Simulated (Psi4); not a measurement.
**AlNH4 (AlH2(NH2)): levels of theory compared**

Aim: a comparison of 3 runs (HF-D4/aug-cc-pV(D+d)Z, PBE0/def2-SVP, FNO-CCSD/def2-SVPD) of AlNH4 (AlH2(NH2)). 

The calculation is run with Psi4 1.11.

## 1. The structure to begin with

The species is AlNH4 (6 atoms), meant as a singlet with charge 0. SMILES: `[H][Al]([H])[NH2]`. The shape comes from GFN2-xTB, which is rough for such elements, and wasn't checked as a minimum. This is one conformer, not always the lowest.

Bond lengths: Al1–N4 1.775 Å, Al1–H2 1.541 Å, Al1–H3 1.542 Å, N4–H5 1.014 Å, N4–H6 1.014 Å. Angles: Al1–N4–H5 127.0°, Al1–N4–H6 126.7°, H2–Al1–N4 121.7°, H3–Al1–N4 121.7°, H5–N4–H6 106.3°, H2–Al1–H3 116.6°.

## 2. Energy and forces at HF-D4/aug-cc-pV(D+d)Z (sfX2C, density fitting) (run 1)

File alh4n.xyz:

```xyz
6
AlH4N
Al     0.411220     0.709780     0.004090
H      1.951140     0.754090     0.040220
H     -0.317540     2.068550    -0.020570
N     -0.477760    -0.827010    -0.006690
H     -0.803830    -1.337930    -0.819770
H     -0.763230    -1.367490     0.802720
```

File calc.py:

```python
import psi4

psi4.set_memory('1600 MB')
psi4.set_num_threads(1)
psi4.set_output_file('run.log', False)

with open('alh4n.xyz') as f:
    atoms = ''.join(f.readlines()[2:])
geom = psi4.geometry('0 1\n' + atoms + 'no_reorient\nno_com')

psi4.set_options({
    'basis': 'aug-cc-pV(D+d)Z',
    'reference': 'rhf',
    'screening': 'schwarz',
    'damping_percentage': 20,
    'maxiter': 50,
    'relativistic': 'x2c',
})

E, wfn = psi4.gradient("hf-d4", return_wfn=True)
print('gradient / Eh bohr^-1')
print(E.np.round(6))
print(f'energy = {wfn.energy():.10f} Eh')
```

Started as:

```console
$ python calc.py
```

run.log:

```text
[...]
  Running in c1 symmetry.
[...]
  Nuclear repulsion =   52.505085243630973
[...]
  Multiplicity = 1
[...]
  Nalpha       = 12
  Nbeta        = 12
[...]
    Number of basis functions: 91
[...]
    WARNING: The X2C and Dirac Hamiltonians have substatially different eigenvalues!
             This is probably caused by the recontraction of the basis set.
[...]
   @DF-RHF iter   1:  -299.01318631261785   -7.55015e-01   5.88507e-03 ADIIS/DIIS
[...]
    WARNING: The X2C and Dirac Hamiltonians have substatially different eigenvalues!
             This is probably caused by the recontraction of the basis set.
[...]
    WARNING: The X2C and Dirac Hamiltonians have substatially different eigenvalues!
             This is probably caused by the recontraction of the basis set.
[...]
    WARNING: The X2C and Dirac Hamiltonians have substatially different eigenvalues!
             This is probably caused by the recontraction of the basis set.
[...]
    WARNING: The X2C and Dirac Hamiltonians have substatially different eigenvalues!
             This is probably caused by the recontraction of the basis set.
[...]
   @DF-RHF iter  20:  -299.14508882201625   -8.33649e-09   3.90412e-11 DIIS/DAMP=20%
[...]
    Orbital Energies [Eh]
    ---------------------
    Doubly Occupied:
       1A    -58.605640     2A    -15.533531     3A     -4.901131
       4A     -3.201188     5A     -3.197525     6A     -3.196649
       7A     -1.103812     8A     -0.623620     9A     -0.603603
      10A     -0.491038    11A     -0.439709    12A     -0.374098
[...]
  @DF-RHF Final Energy:  -299.14508882201625
   => Energetics <=
    Nuclear Repulsion Energy =             52.5101589144903826
    One-Electron Energy =                -518.7498542947081432
    Two-Electron Energy =                 167.1033828640037200
    Total Energy =                       -299.1450888220163051
[...]
 Multipole Moments:
 ------------------------------------------------------------------------------------
     Multipole            Electronic (a.u.)      Nuclear  (a.u.)        Total (a.u.)
 ------------------------------------------------------------------------------------
 L = 1.  Multiply by 2.5417464519 to convert [e a0] to [Debye]
 Dipole X            :         -4.1414670            3.9081048           -0.2333622
 Dipole Y            :         -7.1198613            6.7185244           -0.4013369
 Dipole Z            :         -0.0197195            0.0168942           -0.0028253
 Magnitude           :                                                    0.4642599
[...]
```

The script printed:

```text
gradient / Eh bohr^-1
[[ 2.2560e-03  3.3660e-03  8.5000e-05]
 [-1.1560e-02  1.0450e-03 -6.6100e-04]
 [ 6.5170e-03 -9.2160e-03  6.0400e-04]
 [ 1.3765e-02  2.3700e-02 -3.7000e-05]
 [-5.1750e-03 -9.6530e-03 -8.3570e-03]
 [-5.8030e-03 -9.2420e-03  8.3660e-03]]
energy = -299.1450345265 Eh
```

Wall time 31 s (1 thread of Intel Xeon Platinum 8375C at 2.90GHz (Ice Lake), shared host); peak memory 0.29 GiB.

## 3. Energy and forces at PBE0/def2-SVP (run 2)

File job.in:

```
memory 1600 MB

molecule {
  0 1
  Al
  H 1 r2
  H 1 r3 2 a3
  N 1 r4 2 a4 3 d4
  H 4 r5 1 a5 2 d5
  H 4 r6 5 a6 1 d6

  r2 = 1.540981
  r3 = 1.542062
  a3 = 116.57065
  r4 = 1.775423
  a4 = 121.6953
  d4 = -179.93193
  r5 = 1.01413
  a5 = 127.00947
  d5 = -93.23366
  r6 = 1.014276
  a6 = 106.31125
  d6 = 179.82272
  units angstrom
  symmetry c1
}

set {
  puream               true
  e_convergence        1e-09
  d_convergence        1e-08
  scf_type             pk
  dft_radial_points    99
  dft_spherical_points 590
}

e, wfn = gradient('pbe0/def2-SVP', return_wfn=True)
oeprop(wfn, 'MULLIKEN_CHARGES', 'WIBERG_LOWDIN_INDICES', 'LOWDIN_CHARGES')
print_variables()
```

Started as:

```console
$ psi4 -i job.in -o job.out -n 1
```

job.out:

```text
[...]
  Running in c1 symmetry.
[...]
  Nuclear repulsion =   52.497274482832459
[...]
  Multiplicity = 1
[...]
  Nalpha       = 12
  Nbeta        = 12
[...]
    Number of basis functions: 52
[...]
   @RKS iter   1:  -299.03092318622714   -3.21191e-01   1.43177e-02 DIIS/ADIIS
[...]
   @RKS iter  10:  -299.27867433229221   -1.47793e-12   2.11668e-09 DIIS
[...]
    Orbital Energies [Eh]
    ---------------------
    Doubly Occupied:
       1A    -56.130603     2A    -14.346887     3A     -4.167968
       4A     -2.706389     5A     -2.697038     6A     -2.696363
       7A     -0.825160     8A     -0.471378     9A     -0.449193
      10A     -0.355191    11A     -0.309891    12A     -0.242810
[...]
  @RKS Final Energy:  -299.27867433229221
   => Energetics <=
    Nuclear Repulsion Energy =             52.4972744828324593
    One-Electron Energy =                -518.2926937428853762
    Two-Electron Energy =                 186.8761868407687530
    DFT Exchange-Correlation Energy =     -20.3594419130080446
    Empirical Dispersion Energy =           0.0000000000000000
    VV10 Nonlocal Energy =                  0.0000000000000000
    Total Energy =                       -299.2786743322922121
[...]
 Multipole Moments:
 ------------------------------------------------------------------------------------
     Multipole            Electronic (a.u.)      Nuclear  (a.u.)        Total (a.u.)
 ------------------------------------------------------------------------------------
 L = 1.  Multiply by 2.5417464519 to convert [e a0] to [Debye]
 Dipole X            :          0.0050203           -0.0059401           -0.0009198
 Dipole Y            :          0.5141112           -1.0099708           -0.4958596
 Dipole Z            :          0.3194850           -0.6269218           -0.3074368
 Magnitude           :                                                    0.5834338
[...]
  -Total Gradient:
     Atom            X                  Y                   Z
    ------   -----------------  -----------------  -----------------
       1       -0.000037460039     0.005105451509     0.003470810313
       2        0.000453358954     0.001171244857    -0.015438050616
       3       -0.000468528715    -0.012985875998     0.007818687350
       4        0.000150446201     0.010461104659     0.006465954493
       5       -0.002285807507    -0.002346753001    -0.000431386031
       6        0.002187995839    -0.001405212152    -0.001886043832
[...]
```

It took 12 s on 1 thread of Intel Xeon Platinum 8375C at 2.90GHz (Ice Lake), shared host; peak memory 0.69 GiB.

## 4. The energy at FNO-CCSD/def2-SVPD (density fitting, density fitting for correlation) (run 3)

File run.py:

```python
import psi4

psi4.set_memory('1600 MB')
psi4.set_num_threads(1)
psi4.set_output_file('alh4n.out', False)

molecule = psi4.geometry("""
Al     0.411220     0.709780     0.004090
H      1.951140     0.754090     0.040220
H     -0.317540     2.068550    -0.020570
N     -0.477760    -0.827010    -0.006690
H     -0.803830    -1.337930    -0.819770
H     -0.763230    -1.367490     0.802720
symmetry c1
""")

psi4.set_options({
    'basis': 'def2-SVPD',
    'reference': 'rhf',
    'scf_type': 'df',
    'freeze_core': True,
    'cc_type': 'df',
    'df_basis_mp2': 'cc-pvdz-ri',
    'puream': True,
    'guess': 'sap',
    'maxiter': 80,
})

e_tot = psi4.energy("fno-ccsd", molecule=molecule)
print(f'total energy {e_tot:.8f} hartree = {e_tot * 27.211386:.5f} eV')
```

Started as:

```console
$ python run.py
```

alh4n.out:

```text
[...]
  Running in c1 symmetry.
[...]
  Nuclear repulsion =   52.497281297986149
[...]
  Multiplicity = 1
[...]
  Nalpha       = 12
  Nbeta        = 12
[...]
    Number of basis functions: 76
[...]
   @DF-RHF iter   1:  -297.84656115379136   -2.97847e+02   1.63082e-02 DIIS/ADIIS
[...]
   @DF-RHF iter  11:  -298.58946716914397   -4.49063e-12   4.26177e-09 DIIS
[...]
    Orbital Energies [Eh]
    ---------------------
    Doubly Occupied:
       1A    -58.444282     2A    -15.520956     3A     -4.877226
       4A     -3.197052     5A     -3.193451     6A     -3.192812
       7A     -1.087777     8A     -0.625263     9A     -0.602502
      10A     -0.490897    11A     -0.440847    12A     -0.376203
[...]
  @DF-RHF Final Energy:  -298.58946716914397
   => Energetics <=
    Nuclear Repulsion Energy =             52.4972812979861487
    One-Electron Energy =                -518.0749595320191929
    Two-Electron Energy =                 166.9882110648891000
    Total Energy =                       -298.5894671691439726
[...]
 Multipole Moments:
 ------------------------------------------------------------------------------------
     Multipole            Electronic (a.u.)      Nuclear  (a.u.)        Total (a.u.)
 ------------------------------------------------------------------------------------
 L = 1.  Multiply by 2.5417464519 to convert [e a0] to [Debye]
 Dipole X            :          0.3569248           -0.5977273           -0.2408025
 Dipole Y            :          0.6133921           -1.0275322           -0.4141401
 Dipole Z            :         -0.0003632           -0.0025448           -0.0029080
 Magnitude           :                                                    0.4790682
[...]
      * MP2 total energy:                  -298.848674343361
[...]
      * CCSD total energy:                 -298.875898752814
[...]
```

Standard output:

```text
total energy -298.87589875 hartree = -8132.82745 eV
```

Run time: 6.6 s. Hardware: 1 thread of Intel Xeon Platinum 8375C at 2.90GHz (Ice Lake), shared host; peak memory 0.22 GiB.

## 5. All runs side by side

```tsv
run	level	integrals	integral approximation	symmetry	energy (Eh)	dipole moment (D)	largest force (eV/Å)	wall time
1	HF-D4/aug-cc-pV(D+d)Z (sfX2C, density fitting)	df	program's default	auto	-299.145035	1.18	1.409	31 s
2	PBE0/def2-SVP	pk	none	c1	-299.278674	1.48	0.796	12 s
3	FNO-CCSD/def2-SVPD (density fitting, density fitting for correlation)	df	program's default	c1	-298.875899	–	–	6.6 s
```

## 6. Results

| quantity | value |
| --- | --- |
| run 3: total energy | -298.87590 Eh |
| run 3: HOMO energy (Hartree–Fock orbitals) | -10.24 eV |
| run 3: LUMO energy (Hartree–Fock orbitals) | 1.54 eV |
| run 3: HOMO–LUMO gap (Hartree–Fock orbitals) | 11.77 eV |
| run 3: correlation energy (6 core orbitals frozen) | -286.4 mEh |
| run 3: T1 diagnostic | 0.010 |

What this shows: Some runs of one species differ in core potentials or relativity; totals across that change don't compare. All runs together took 50 s, the longest 31 s.
